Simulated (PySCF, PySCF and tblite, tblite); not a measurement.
# C5H10O: conformers and averaged spectra, part 3 of 4

PySCF and tblite. Atoms count from 0.

## Step 16: Couplings, conformer 1: B3LYP/pcSseg-1+pcJ-1

Job settings and geometry (Å):

```
{"job": {"xc": "B3LYP", "basis": {"default": "pcSseg-1", "H": "pcJ-1"}, "nuclei": ["H", "F", "P", "Si", "B"], "kind": "j"}, "charge": 0, "multiplicity": 1}
C     -2.472470     0.210833    -0.318383
C     -1.234804    -0.142519     0.489407
C      0.059274     0.239890    -0.204831
C      1.305556    -0.118944     0.576871
C      2.621000     0.337457    -0.007606
O      1.249979    -0.728332     1.618099
H     -2.530594     1.293711    -0.515979
H     -2.477656    -0.301190    -1.294394
H     -3.392446    -0.078102     0.211247
H     -1.267468     0.348061     1.476109
H     -1.211594    -1.222488     0.707381
H      0.137689    -0.249358    -1.194282
H      0.092877     1.322543    -0.428554
H      3.451060    -0.140468     0.527651
H      2.707610     1.431719     0.100583
H      2.682743     0.115916    -1.084257
```

The program printed:

```text
coarse grid: 12720 points
cycle   1  E = -271.5534200670  dE =  5.120e-01  |g| = 8.859e-01  |ddm| = 2.981e+00
cycle   2  E = -271.0499352127  dE =  5.035e-01  |g| = 1.816e+00  |ddm| = 3.176e+00
cycle   3  E = -271.7032827817  dE = -6.533e-01  |g| = 2.346e-01  |ddm| = 2.596e+00
cycle   4  E = -271.7155361697  dE = -1.225e-02  |g| = 6.831e-02  |ddm| = 2.293e-01
cycle   5  E = -271.7165935354  dE = -1.057e-03  |g| = 1.251e-02  |ddm| = 5.745e-02
cycle   6  E = -271.7166253731  dE = -3.184e-05  |g| = 4.688e-03  |ddm| = 1.256e-02
cycle   7  E = -271.7166302955  dE = -4.922e-06  |g| = 8.674e-04  |ddm| = 5.295e-03
final grid: 120968 points
cycle   8  E = -271.7759593700  dE = -3.832e-05  |g| = 7.146e-03  |ddm| = 2.441e-02
cycle   9  E = -271.7759389499  dE =  2.042e-05  |g| = 1.238e-02  |ddm| = 1.414e-02
cycle  10  E = -271.7759697724  dE = -3.082e-05  |g| = 2.342e-03  |ddm| = 1.089e-02
cycle  11  E = -271.7759708397  dE = -1.067e-06  |g| = 1.490e-04  |ddm| = 1.996e-03
cycle  12  E = -271.7759708435  dE = -3.840e-09  |g| = 9.108e-05  |ddm| = 2.548e-04
cycle  13  E = -271.7759708456  dE = -2.050e-09  |g| = 1.439e-05  |ddm| = 9.552e-05
cycle  14  E = -271.7759708456  dE = -5.048e-11  |g| = 2.757e-06  |ddm| = 1.850e-05
converged SCF energy = -271.7759708456

Indirect spin-spin couplings (Hz)
  i      j    bonds     total        FC       PSO       DSO        SD
  6 H    7 H    2    -13.746   -13.618     2.354    -2.482         -
  6 H    8 H    2    -14.387   -14.234     2.431    -2.583         -
  6 H    9 H    3      4.220     4.352     0.426    -0.558         -
  6 H   10 H    3     17.099    17.508     2.370    -2.780         -
  6 H   11 H    4     -0.296    -0.180     0.352    -0.468         -
  7 H    8 H    2    -14.401   -14.248     2.430    -2.583         -
  7 H    9 H    3     16.961    17.372     2.372    -2.783         -
  7 H   10 H    3      4.233     4.361     0.422    -0.550         -
  7 H   12 H    4     -0.301    -0.185     0.356    -0.472         -
  8 H    9 H    3      3.909     4.030     0.349    -0.470         -
  8 H   10 H    3      3.940     4.060     0.354    -0.474         -
  8 H   11 H    4     -0.448    -0.222     1.227    -1.453         -
  8 H   12 H    4     -0.493    -0.267     1.228    -1.454         -
  9 H   10 H    2    -16.455   -16.489     1.704    -1.670         -
  9 H   11 H    3     14.578    14.961     2.307    -2.690         -
  9 H   12 H    3      4.153     4.225     0.287    -0.359         -
  9 H   13 H    5     -0.225    -0.054     0.831    -1.002         -
  9 H   14 H    5      0.164     0.252     0.324    -0.412         -
 10 H   11 H    3      4.274     4.339     0.269    -0.334         -
 10 H   12 H    3     14.622    15.002     2.307    -2.687         -
 10 H   13 H    5     -0.256    -0.092     0.765    -0.929         -
 11 H   12 H    2    -21.744   -21.862     1.662    -1.544         -
 11 H   13 H    4     -0.424    -0.220     1.105    -1.308         -
 11 H   15 H    4      1.338     1.147    -1.195     1.386         -
 12 H   13 H    4      0.665     0.897     1.325    -1.557         -
 12 H   14 H    4      1.296     1.149    -0.993     1.140         -
 12 H   15 H    4     -0.578    -0.576    -0.095     0.093         -
 13 H   14 H    2    -15.507   -15.383     2.451    -2.575         -
 13 H   15 H    2    -11.571   -11.409     2.536    -2.698         -
 14 H   15 H    2    -19.811   -19.761     2.341    -2.391         -
```

It took 24 s on 1 thread of Arm Neoverse V2, shared host; peak memory 0.9 GiB.

Key values: HOMO -6.93 eV, LUMO -0.55 eV; dipole 2.74 D.

## Step 17: Couplings, conformer 2: B3LYP/pcSseg-1+pcJ-1

Job settings and geometry (Å):

```
{"job": {"xc": "B3LYP", "basis": {"default": "pcSseg-1", "H": "pcJ-1"}, "nuclei": ["H", "F", "P", "Si", "B"], "kind": "j"}, "charge": 0, "multiplicity": 1}
C     -2.059710     0.147992     0.554801
C     -1.316719    -0.184302    -0.730280
C      0.131833    -0.585775    -0.504553
C      1.033423     0.553119    -0.069962
C      2.413167     0.170839     0.406773
O      0.670869     1.704910    -0.104960
H     -3.106018     0.420867     0.351345
H     -2.069674    -0.710610     1.246233
H     -1.589013     0.997566     1.070626
H     -1.833241    -1.000461    -1.261296
H     -1.332813     0.690031    -1.400369
H      0.217593    -1.406038     0.231190
H      0.577980    -0.990406    -1.432260
H      2.871780    -0.589509    -0.243591
H      2.333469    -0.272323     1.413462
H      3.049475     1.063047     0.461432
```

The program printed:

```text
coarse grid: 12720 points
cycle   1  E = -271.5525934484  dE =  5.126e-01  |g| = 8.858e-01  |ddm| = 2.967e+00
cycle   2  E = -271.0383252918  dE =  5.143e-01  |g| = 1.827e+00  |ddm| = 3.150e+00
cycle   3  E = -271.7024119326  dE = -6.641e-01  |g| = 2.360e-01  |ddm| = 2.600e+00
cycle   4  E = -271.7146835086  dE = -1.227e-02  |g| = 7.096e-02  |ddm| = 2.300e-01
cycle   5  E = -271.7158230356  dE = -1.140e-03  |g| = 1.253e-02  |ddm| = 5.883e-02
cycle   6  E = -271.7158553052  dE = -3.227e-05  |g| = 4.623e-03  |ddm| = 1.343e-02
cycle   7  E = -271.7158600140  dE = -4.709e-06  |g| = 9.804e-04  |ddm| = 4.572e-03
final grid: 120968 points
cycle   8  E = -271.7759196019  dE = -3.613e-05  |g| = 7.679e-03  |ddm| = 2.574e-02
cycle   9  E = -271.7758916148  dE =  2.799e-05  |g| = 1.424e-02  |ddm| = 1.598e-02
cycle  10  E = -271.7759313869  dE = -3.977e-05  |g| = 2.225e-03  |ddm| = 1.193e-02
cycle  11  E = -271.7759323826  dE = -9.957e-07  |g| = 1.404e-04  |ddm| = 1.866e-03
cycle  12  E = -271.7759323863  dE = -3.686e-09  |g| = 7.461e-05  |ddm| = 2.063e-04
cycle  13  E = -271.7759323876  dE = -1.319e-09  |g| = 1.482e-05  |ddm| = 7.357e-05
cycle  14  E = -271.7759323876  dE = -5.286e-11  |g| = 2.339e-06  |ddm| = 1.382e-05
converged SCF energy = -271.7759323876

Indirect spin-spin couplings (Hz)
  i      j    bonds     total        FC       PSO       DSO        SD
  6 H    7 H    2    -14.352   -14.219     2.377    -2.511         -
  6 H    8 H    2    -14.912   -14.789     2.292    -2.416         -
  6 H    9 H    3      4.158     4.289     0.358    -0.489         -
  6 H   10 H    3      3.563     3.670     0.319    -0.426         -
  6 H   11 H    4     -0.397    -0.173     1.229    -1.453         -
  6 H   12 H    4      1.750     1.962     1.429    -1.642         -
  7 H    8 H    2    -13.097   -12.988     2.247    -2.356         -
  7 H    9 H    3      3.920     4.061     0.451    -0.592         -
  7 H   10 H    3     15.684    16.085     2.347    -2.747         -
  7 H   12 H    4     -0.410    -0.200     1.143    -1.353         -
  8 H    9 H    3     16.541    16.950     2.350    -2.759         -
  8 H   10 H    3      4.530     4.625     0.184    -0.278         -
  8 H   11 H    4     -0.346    -0.236     0.237    -0.347         -
  8 H   12 H    4     -0.816    -0.544     1.401    -1.674         -
  8 H   13 H    6     -0.155    -0.007     0.699    -0.847         -
  9 H   10 H    2    -14.986   -14.953     1.956    -1.988         -
  9 H   11 H    3      2.069     2.185     0.454    -0.569         -
  9 H   12 H    3      5.976     6.002    -0.070     0.044         -
  9 H   15 H    5      0.155     0.341     1.078    -1.264         -
 10 H   11 H    3     14.123    14.492     2.306    -2.675         -
 10 H   12 H    3      2.136     2.216     0.353    -0.434         -
 10 H   15 H    5     -0.268    -0.094     0.795    -0.968         -
 11 H   12 H    2    -21.489   -21.582     1.736    -1.642         -
 11 H   13 H    4     -0.572    -0.615    -0.352     0.395         -
 11 H   14 H    4      1.077     0.935    -0.963     1.105         -
 11 H   15 H    4      1.008     1.239     1.336    -1.567         -
 12 H   13 H    4      1.108     0.942    -1.062     1.227         -
 12 H   14 H    4      0.245     0.408     0.878    -1.041         -
 12 H   15 H    4     -0.515    -0.314     1.071    -1.272         -
 13 H   14 H    2    -19.739   -19.688     2.331    -2.383         -
 13 H   15 H    2    -11.215   -11.052     2.540    -2.703         -
 14 H   15 H    2    -15.812   -15.695     2.433    -2.550         -
```

It took 24 s on 1 thread of Arm Neoverse V2, shared host; peak memory 0.9 GiB.

This run: HOMO -6.94 eV, LUMO -0.58 eV; dipole 2.74 D.

## Step 18: Couplings, conformer 3: B3LYP/pcSseg-1+pcJ-1

Job settings and geometry (Å):

```
{"job": {"xc": "B3LYP", "basis": {"default": "pcSseg-1", "H": "pcJ-1"}, "nuclei": ["H", "F", "P", "Si", "B"], "kind": "j"}, "charge": 0, "multiplicity": 1}
C     -2.264054     0.451794     0.782673
C     -0.813456     0.717654     0.416077
C     -0.151558    -0.465708    -0.294138
C      1.275304    -0.128790    -0.679601
C      2.361729    -0.586532     0.261269
O      1.515342     0.505645    -1.678577
H     -2.355574    -0.410457     1.462289
H     -2.716202     1.321258     1.283456
H     -2.865968     0.231714    -0.113434
H     -0.743135     1.597338    -0.244166
H     -0.239537     0.969971     1.324939
H     -0.185191    -1.358719     0.351536
H     -0.701957    -0.688405    -1.221681
H      2.127508    -0.297013     1.297655
H      3.328115    -0.163526    -0.041026
H      2.421033    -1.687279     0.244779
```

The program printed:

```text
coarse grid: 12720 points
cycle   1  E = -271.5551117244  dE =  5.018e-01  |g| = 8.800e-01  |ddm| = 2.958e+00
cycle   2  E = -271.0660983967  dE =  4.890e-01  |g| = 1.799e+00  |ddm| = 2.999e+00
cycle   3  E = -271.7010964873  dE = -6.350e-01  |g| = 2.384e-01  |ddm| = 2.440e+00
cycle   4  E = -271.7138279803  dE = -1.273e-02  |g| = 6.938e-02  |ddm| = 2.308e-01
cycle   5  E = -271.7149087444  dE = -1.081e-03  |g| = 1.430e-02  |ddm| = 5.858e-02
cycle   6  E = -271.7149522056  dE = -4.346e-05  |g| = 4.874e-03  |ddm| = 1.398e-02
cycle   7  E = -271.7149574794  dE = -5.274e-06  |g| = 9.078e-04  |ddm| = 5.115e-03
final grid: 120968 points
cycle   8  E = -271.7741534428  dE = -3.382e-05  |g| = 7.169e-03  |ddm| = 1.861e-02
cycle   9  E = -271.7741307159  dE =  2.273e-05  |g| = 1.282e-02  |ddm| = 1.404e-02
cycle  10  E = -271.7741640392  dE = -3.332e-05  |g| = 2.302e-03  |ddm| = 1.080e-02
cycle  11  E = -271.7741650580  dE = -1.019e-06  |g| = 1.506e-04  |ddm| = 1.858e-03
cycle  12  E = -271.7741650615  dE = -3.481e-09  |g| = 1.015e-04  |ddm| = 2.550e-04
cycle  13  E = -271.7741650640  dE = -2.550e-09  |g| = 1.317e-05  |ddm| = 9.590e-05
cycle  14  E = -271.7741650640  dE = -4.138e-11  |g| = 3.027e-06  |ddm| = 1.667e-05
converged SCF energy = -271.7741650640

Indirect spin-spin couplings (Hz)
  i      j    bonds     total        FC       PSO       DSO        SD
  6 H    7 H    2    -14.332   -14.175     2.445    -2.602         -
  6 H    8 H    2    -13.811   -13.671     2.361    -2.501         -
  6 H    9 H    3     16.550    16.968     2.369    -2.787         -
  6 H   10 H    3      4.291     4.421     0.405    -0.534         -
  6 H   11 H    4     -0.155    -0.324    -1.089     1.258         -
  6 H   12 H    4     -0.370    -0.250     0.385    -0.505         -
  7 H    8 H    2    -14.415   -14.254     2.439    -2.601         -
  7 H    9 H    3      3.763     3.888     0.359    -0.484         -
  7 H   10 H    3      3.713     3.836     0.337    -0.460         -
  7 H   11 H    4     -0.443    -0.217     1.224    -1.450         -
  7 H   12 H    4     -0.374    -0.150     1.214    -1.437         -
  8 H    9 H    3      4.317     4.441     0.390    -0.514         -
  8 H   10 H    3     16.084    16.504     2.367    -2.787         -
  8 H   11 H    4     -0.372    -0.257     0.356    -0.471         -
  9 H   10 H    2    -14.780   -14.770     1.810    -1.820         -
  9 H   11 H    3     14.669    15.047     2.298    -2.676         -
  9 H   12 H    3      4.877     4.907     0.160    -0.191         -
  9 H   14 H    5     -0.160    -0.019     0.646    -0.787         -
  9 H   15 H    5     -0.155     0.046     1.068    -1.269         -
 10 H   11 H    3      4.136     4.197     0.245    -0.306         -
 10 H   12 H    3     15.490    15.871     2.294    -2.675         -
 10 H   13 H    5      0.287    -0.024    -1.671     1.981         -
 11 H   12 H    2    -10.761   -10.779     1.933    -1.915         -
 11 H   13 H    4     -0.251    -0.339    -0.663     0.752         -
 11 H   14 H    4      1.432     1.650     1.334    -1.552         -
 11 H   15 H    4      0.942     0.784    -0.997     1.155         -
 12 H   13 H    4      0.719     0.974     1.400    -1.655         -
 12 H   14 H    4      1.465     1.735     1.463    -1.733         -
 12 H   15 H    4     -0.871    -0.727     0.718    -0.862         -
 13 H   14 H    2    -11.850   -11.703     2.483    -2.630         -
 13 H   15 H    2    -20.512   -20.474     2.284    -2.322         -
 14 H   15 H    2    -14.105   -13.975     2.478    -2.607         -
```

It took 24 s on 1 thread of Arm Neoverse V2, shared host; peak memory 0.9 GiB.

In short: HOMO -6.86 eV, LUMO -0.59 eV; dipole 2.88 D.

## Step 19: Couplings, conformer 4: B3LYP/pcSseg-1+pcJ-1

Job settings and geometry (Å):

```
{"job": {"xc": "B3LYP", "basis": {"default": "pcSseg-1", "H": "pcJ-1"}, "nuclei": ["H", "F", "P", "Si", "B"], "kind": "j"}, "charge": 0, "multiplicity": 1}
C     -1.647213     0.662265     0.579419
C     -1.093533    -0.598127    -0.067060
C     -0.073214    -0.313660    -1.169344
C      1.166253     0.424708    -0.702355
C      1.942746    -0.190137     0.439229
O      1.518298     1.459125    -1.217740
H     -2.391326     0.423269     1.353971
H     -0.854018     1.261459     1.055605
H     -2.134627     1.309187    -0.167113
H     -0.642879    -1.250207     0.701138
H     -1.919476    -1.184786    -0.501872
H      0.260128    -1.267488    -1.616690
H     -0.520354     0.290610    -1.973407
H      2.918879     0.303403     0.524024
H      2.071267    -1.275289     0.305295
H      1.391469    -0.045387     1.382697
```

The program printed:

```text
coarse grid: 12720 points
cycle   1  E = -271.5534737500  dE =  5.007e-01  |g| = 8.787e-01  |ddm| = 2.945e+00
cycle   2  E = -271.0756631347  dE =  4.778e-01  |g| = 1.782e+00  |ddm| = 3.148e+00
cycle   3  E = -271.6992274950  dE = -6.236e-01  |g| = 2.402e-01  |ddm| = 2.581e+00
cycle   4  E = -271.7120333117  dE = -1.281e-02  |g| = 7.073e-02  |ddm| = 2.318e-01
cycle   5  E = -271.7131676370  dE = -1.134e-03  |g| = 1.312e-02  |ddm| = 6.127e-02
cycle   6  E = -271.7132033060  dE = -3.567e-05  |g| = 4.630e-03  |ddm| = 1.293e-02
cycle   7  E = -271.7132079859  dE = -4.680e-06  |g| = 1.017e-03  |ddm| = 4.839e-03
final grid: 120968 points
cycle   8  E = -271.7733627385  dE = -4.576e-05  |g| = 7.801e-03  |ddm| = 2.850e-02
cycle   9  E = -271.7733349718  dE =  2.777e-05  |g| = 1.413e-02  |ddm| = 1.544e-02
cycle  10  E = -271.7733752042  dE = -4.023e-05  |g| = 2.436e-03  |ddm| = 1.191e-02
cycle  11  E = -271.7733763525  dE = -1.148e-06  |g| = 2.044e-04  |ddm| = 2.064e-03
cycle  12  E = -271.7733763614  dE = -8.907e-09  |g| = 8.323e-05  |ddm| = 2.925e-04
cycle  13  E = -271.7733763630  dE = -1.584e-09  |g| = 2.336e-05  |ddm| = 8.966e-05
cycle  14  E = -271.7733763631  dE = -1.322e-10  |g| = 3.474e-06  |ddm| = 2.007e-05
converged SCF energy = -271.7733763631

Indirect spin-spin couplings (Hz)
  i      j    bonds     total        FC       PSO       DSO        SD
  6 H    7 H    2    -14.377   -14.260     2.296    -2.414         -
  6 H    8 H    2    -14.387   -14.235     2.389    -2.541         -
  6 H    9 H    3      3.573     3.689     0.307    -0.423         -
  6 H   10 H    3      3.937     4.072     0.371    -0.505         -
  6 H   11 H    4      1.645     1.850     1.437    -1.643         -
  6 H   12 H    4     -0.520    -0.301     1.218    -1.438         -
  6 H   13 H    6     -0.160    -0.008     0.829    -0.981         -
  7 H    8 H    2    -14.555   -14.464     2.153    -2.243         -
  7 H    9 H    3      4.248     4.367     0.314    -0.433         -
  7 H   10 H    3     17.289    17.698     2.346    -2.755         -
  7 H   11 H    4     -0.724    -0.471     1.350    -1.602         -
  7 H   12 H    4     -0.356    -0.232     0.403    -0.528         -
  7 H   15 H    6      0.251    -0.090    -1.847     2.188         -
  8 H    9 H    3     16.443    16.848     2.340    -2.745         -
  8 H   10 H    3      4.331     4.470     0.422    -0.562         -
  8 H   11 H    4     -0.571    -0.348     1.236    -1.459         -
  8 H   13 H    6     -0.171    -0.005     0.850    -1.017         -
  9 H   10 H    2    -16.064   -16.055     1.875    -1.884         -
  9 H   11 H    3      3.816     3.851     0.131    -0.166         -
  9 H   12 H    3     15.727    16.089     2.286    -2.649         -
  9 H   14 H    5      0.191    -0.017    -1.183     1.391         -
  9 H   15 H    5      0.407     0.082    -1.774     2.098         -
 10 H   11 H    3      5.425     5.473     0.084    -0.131         -
 10 H   12 H    3      3.953     4.030     0.250    -0.327         -
 10 H   13 H    5     -0.286    -0.076     1.266    -1.476         -
 10 H   14 H    5     -0.220    -0.119     0.603    -0.704         -
 10 H   15 H    5      0.381     0.520     0.868    -1.007         -
 11 H   12 H    2    -14.856   -14.871     1.908    -1.893         -
 11 H   13 H    4     -0.479    -0.279     1.095    -1.295         -
 11 H   14 H    4      0.914     0.751    -1.065     1.227         -
 11 H   15 H    4     -0.401    -0.223     0.856    -1.034         -
 12 H   13 H    4      1.575     1.858     1.481    -1.764         -
 12 H   14 H    4      0.346     0.577     1.320    -1.551         -
 12 H   15 H    4     -0.579    -0.320     1.297    -1.557         -
 13 H   14 H    2    -11.201   -11.052     2.482    -2.630         -
 13 H   15 H    2    -16.098   -16.006     2.318    -2.409         -
 14 H   15 H    2    -19.665   -19.641     2.189    -2.213         -
```

Wall time 25 s (1 thread of Arm Neoverse V2, shared host); peak memory 0.9 GiB.

Key values: HOMO -6.83 eV, LUMO -0.60 eV; dipole 3.03 D.

(Continued in part 4 of 4.)
